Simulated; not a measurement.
**Question.** Name a neutral molecule of C, Cl, O and H with LUMO energy (PBE/def2-TZVPP) between -3.25 and -2.95 eV and HOMO–LUMO gap (B3LYP/def2-TZVPP) between 5.00 and 5.30 eV (PBE0-D4/def2-TZVP geometry).

**Answer.** `C=C(C=O)CCl` (-3.11 eV, 5.23 eV); `C=C(Cl)C(C)=O` (-2.95 eV, 5.29 eV). Other molecules can fit too; these were computed, each in one conformer that needn't be the lowest.

B3LYP here is the variant with VWN-RPA as its local correlation; programs differ in this.

Wall time of a run on species here: PBE0-D4/def2-TZVP vibrational analysis, 2.5 min. It ran on 4 threads of Intel Xeon Platinum 8488C. Shared host; development build.
